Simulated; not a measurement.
A calculation on HgI2 (P4₂/nmc, No. 137) returned lattice constant a 4.340 Å, lattice parameter c 11.849 Å, bulk modulus 18.3 GPa, cohesive energy 1.84 eV/atom.

Task: Which level of theory produced these numbers?
(A) PBE
(B) r²SCAN
(C) LDA
(D) PBEsol

Result: C, LDA

The others give: PBE 4.512 Å, 13.923 Å, 2.92 GPa, 1.25 eV/atom; r²SCAN 4.450 Å, 12.996 Å, 8.95 GPa, 1.35 eV/atom; PBEsol 4.398 Å, 12.394 Å, 10.3 GPa, 1.52 eV/atom.

Unless a cell is named, each level is at its own relaxed cell (LDA 37.20, PBE 47.24, PBEsol 39.96, r²SCAN 42.90 Å³/atom).

Caveats: the bulk modulus is −V dP/dV from two relaxed cells at ±2 % in volume (PBE, r²SCAN, PBEsol, LDA); the cell is over a tenth larger than the published one: the level's own overestimate first of all, though another phase or state, or a fault of the published cell, is possible (PBE); the relaxation could not lower the start's symmetry, so the cell can be a saddle point above a distorted one (PBE, r²SCAN, PBEsol, LDA). The program's density-functional and Hartree–Fock values are scalar-relativistic unless marked +SOC, with PAW data made under PBE.
